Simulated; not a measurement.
Compare A (`C[C@@H]1O[C@H]1F`) with its isomer B (`C=CC(O)F`).

Computed with an electronic-structure code on PBE0-D4/def2-TZVP structures; ΔE is electronic, products minus reactants. CCSD(T)/CBS adds triple-zeta CCSD(T) − MP2 to the extrapolated MP2 energy (def2 sets, frozen cores). DFT in def2-TZVPP. B3LYP here is the variant with VWN-RPA as its local correlation; programs differ in this. One conformer a species, not always the lowest.

Task: Which isomer does CCSD(T)/CBS put lower? Give the gap. (Estimate.)

Result: Computed: B, by 49.4 kJ/mol.

Task: Give E(B) − E(A) in kJ/mol with B2PLYP, ωB97M-V, PBE0-D4, B3LYP, MP2/def2-TZVPP, PBE-D4, CCSD/def2-TZVPP. (Best estimate.)

Result: the program gave: B2PLYP -46.1, ωB97M-V -41.8, PBE0-D4 -30.3, B3LYP -47.1, MP2/def2-TZVPP -39.6, PBE-D4 -29.6, CCSD/def2-TZVPP -47.3. None reverses the order clearly.

Largest T1 diagnostic: 0.012.

In def2-TZVPP, CCSD(T) changes the Hartree–Fock value by +10.9 kJ/mol (the triples alone add +0.4 kJ/mol) and MP2 changes it by +18.3 kJ/mol.

Wall-clock times of runs on species here (10 atoms): PBE-D4/def2-TZVPP single point (2 runs), 1.7 to 1.9 s each; PBE0-D4/def2-TZVP vibrational analysis, 98 s. They ran on 4 threads of Arm Neoverse V1 or Arm Neoverse V2. The hosts were shared with other jobs. The program was a development build.
